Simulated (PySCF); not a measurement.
PySCF input file for LiH, SMILES [LiH], ωB97X/def2-TZVPD. Geometry: PBE0-D3(BJ)/def2-TZVPD.

```python
import numpy as np
from pyscf import gto, scf, dft, lo
from pyscf.data import radii
from pyscf.prop.polarizability import rks as pol

mol = gto.M(
    atom='''
    Li    0.00000000    0.00000000   -0.39905522
    H     0.00000000    0.00000000    1.19716565
    ''',
    basis='def2-TZVPD',
    charge=0,
    spin=0,
    symmetry=True,
    symmetry_subgroup='C2v',
    max_memory=1600,
    verbose=4,
)
mf = dft.RKS(mol, xc='wb97x').density_fit(auxbasis='def2-universal-jkfit')
mf.grids.level = 3
mf.conv_tol = 1e-10
mf.max_cycle = 100
mf.kernel()
mf.analyze()

# [left out here: the lines that compute and print the populations, bond orders and multipoles]
```

Program output:

```
PySCF version 2.14.0

[INPUT] verbose = 4
[INPUT] num. atoms = 2
[INPUT] num. electrons = 4
[INPUT] charge = 0
[INPUT] spin (= nelec alpha-beta = 2S) = 0
[INPUT] symmetry True subgroup C2v
[INPUT] Mole.unit = angstrom
[INPUT] Symbol           X                Y                Z      unit          X                Y                Z       unit  Magmom
[INPUT]  1 Li     0.000000000000   0.000000000000  -0.399055220000 AA    0.000000000000   0.000000000000  -0.754105074378 Bohr   0.0
[INPUT]  2 H      0.000000000000   0.000000000000   1.197165650000 AA    0.000000000000   0.000000000000   2.262315204237 Bohr   0.0

nuclear repulsion = 0.99455636910699
point group symmetry = Coov, use subgroup C2v
symmetry origin: [ 0.00000000e+00  0.00000000e+00 -4.72431527e-09]
symmetry axis x: [1. 0. 0.]
symmetry axis y: [0. 1. 0.]
symmetry axis z: [0. 0. 1.]
num. orbitals of irrep A1 = 14
num. orbitals of irrep B1 = 6
num. orbitals of irrep B2 = 6
number of shells = 14
number of NR pGTOs = 34
number of NR cGTOs = 26
basis = def2-TZVPD
ecp = {}


[settings echo left out]
init E= -7.86001713031863
HOMO (A1) = -0.317669254216971  LUMO (A1) = -0.0458909830340652  gap/eV = 7.39546
cycle= 1 E= -8.06308820805837  delta_E= -0.203  |g|= 0.153  |ddm|= 0.748
HOMO (A1) = -0.25664281489273  LUMO (A1) = 0.00159647274356045  gap/eV = 7.02705
cycle= 2 E= -8.0740448680435  delta_E= -0.011  |g|= 0.0221  |ddm|= 0.194
HOMO (A1) = -0.290809391945122  LUMO (A1) = 0.0034766656529639  gap/eV = 8.00793
cycle= 3 E= -8.07446899000614  delta_E= -0.000424  |g|= 0.00766  |ddm|= 0.0448
HOMO (A1) = -0.289345780123701  LUMO (A1) = 0.00684066494613367  gap/eV = 8.05964
cycle= 4 E= -8.07460059988913  delta_E= -0.000132  |g|= 0.00249  |ddm|= 0.0254
HOMO (A1) = -0.288125863615198  LUMO (A1) = 0.0076075179819739  gap/eV = 8.04732
cycle= 5 E= -8.07461860068608  delta_E= -1.8e-05  |g|= 0.000464  |ddm|= 0.0116
HOMO (A1) = -0.287954362504959  LUMO (A1) = 0.00765842646335635  gap/eV = 8.04403
cycle= 6 E= -8.07461915580039  delta_E= -5.55e-07  |g|= 6.2e-05  |ddm|= 0.00338
HOMO (A1) = -0.287950856810204  LUMO (A1) = 0.00765505772845376  gap/eV = 8.04385
cycle= 7 E= -8.07461916089933  delta_E= -5.1e-09  |g|= 6.92e-06  |ddm|= 0.000726
HOMO (A1) = -0.287950737850747  LUMO (A1) = 0.00766043287813556  gap/eV = 8.04399
cycle= 8 E= -8.07461916095752  delta_E= -5.82e-11  |g|= 1.14e-06  |ddm|= 3.94e-05
HOMO (A1) = -0.287951380740019  LUMO (A1) = 0.00764985416908681  gap/eV = 8.04372
Extra cycle  E= -8.07461916095876  delta_E= -1.24e-12  |g|= 3.52e-07  |ddm|= 5.71e-06
converged SCF energy = -8.07461916095876
**** SCF Summaries ****
Total Energy =                          -8.074619160958759
Nuclear Repulsion Energy =               0.994556369106990
One-electron Energy =                  -12.456829634981389
Two-electron Energy =                    3.387654104915641
Two-electron Coulomb Energy =            5.617855435561776
DFT Exchange-Correlation Energy =       -2.230201330646135
HOMO-LUMO gap [eV] =                     8.043719311100375
Wave-function symmetry = A1
occupancy for each irrep:     A1   B1   B2
                               2    0    0
**** MO energy ****
MO #1 (A1 #1), energy= -2.10662810948293 occ= 2
MO #2 (A1 #2), energy= -0.287951380740019 occ= 2
MO #3 (A1 #3), energy= 0.00764985416908681 occ= 0
MO #4 (B1 #1), energy= 0.0428179369643676 occ= 0
MO #5 (B2 #1), energy= 0.0428179369643672 occ= 0
MO #6 (A1 #4), energy= 0.0796108120516927 occ= 0
MO #7 (B1 #2), energy= 0.124442920169906 occ= 0
MO #8 (B2 #2), energy= 0.124442920169906 occ= 0
MO #9 (A1 #5), energy= 0.138759125474632 occ= 0
MO #10 (A1 #6), energy= 0.213642488627057 occ= 0
MO #11 (B1 #3), energy= 0.275359260024961 occ= 0
MO #12 (B2 #3), energy= 0.275359260024961 occ= 0
MO #13 (A1 #7), energy= 0.310401184496213 occ= 0
MO #14 (A1 #8), energy= 0.641837475331368 occ= 0
MO #15 (B1 #4), energy= 0.673801697047978 occ= 0
MO #16 (B2 #4), energy= 0.673801697047978 occ= 0
MO #17 (A1 #9), energy= 0.774276752369329 occ= 0
MO #18 (A1 #10), energy= 1.47416737627954 occ= 0
MO #19 (B1 #5), energy= 1.81196227354054 occ= 0
MO #20 (B2 #5), energy= 1.81196227354054 occ= 0
MO #21 (A1 #11), energy= 1.99965913464118 occ= 0
MO #22 (A1 #12), energy= 2.74212363660473 occ= 0
MO #23 (B1 #6), energy= 5.9351940501773 occ= 0
MO #24 (B2 #6), energy= 5.9351940501773 occ= 0
MO #25 (A1 #13), energy= 6.06314555778096 occ= 0
MO #26 (A1 #14), energy= 14.160138889593 occ= 0
 ** Mulliken pop on meta-lowdin orthogonal AOs  **
 ** Mulliken pop  **
pop of  0 Li 1s           1.99941
pop of  0 Li 2s           0.43589
pop of  0 Li 3s           0.00012
pop of  0 Li 4s           0.00014
pop of  0 Li 5s           0.00004
pop of  0 Li 2px          0.00000
pop of  0 Li 2py          0.00000
pop of  0 Li 2pz          0.04152
pop of  0 Li 3px          0.00000
pop of  0 Li 3py          0.00000
pop of  0 Li 3pz          0.00540
pop of  0 Li 4px          0.00000
pop of  0 Li 4py          0.00000
pop of  0 Li 4pz          0.00002
pop of  0 Li 5px          0.00000
pop of  0 Li 5py          0.00000
pop of  0 Li 5pz          0.00154
pop of  1 H 1s            1.48240
pop of  1 H 2s            0.02418
pop of  1 H 3s            0.00540
pop of  1 H 2px           0.00000
pop of  1 H 2py           0.00000
pop of  1 H 2pz           0.00395
pop of  1 H 3px           0.00000
pop of  1 H 3py           0.00000
pop of  1 H 3pz           0.00000
 [note: PySCF takes these on meta-Lowdin orbitals]
 ** Mulliken atomic charges  **
charge of    0Li =      0.51593
charge of    1H =     -0.51593
Dipole moment(X, Y, Z, Debye):  0.00000,  0.00000, -5.88119
Mulliken charges [ 0.5605 -0.5605] spin [0. 0.]
lowdin charges [ 0.3536 -0.3536] spin [0. 0.]
meta_lowdin charges [ 0.5159 -0.5159] spin [0. 0.]
IAO charges [ 0.5851 -0.5851] spin [0. 0.]
bond order Li1-H2: Mayer 0.686, Wiberg (Lowdin) 0.933
dipole / D [ 0.      0.     -5.8812] traceless quadrupole (Buckingham) / D A [[ 0.852  0.     0.   ]
 [ 0.     0.852  0.   ]
 [ 0.     0.    -1.704]]
ESP charges [ 0.6774 -0.6774]
Isotropic polarizability 26.4594032432
Polarizability anisotropy 5.43821963514
```

The calculation finished and met its thresholds.
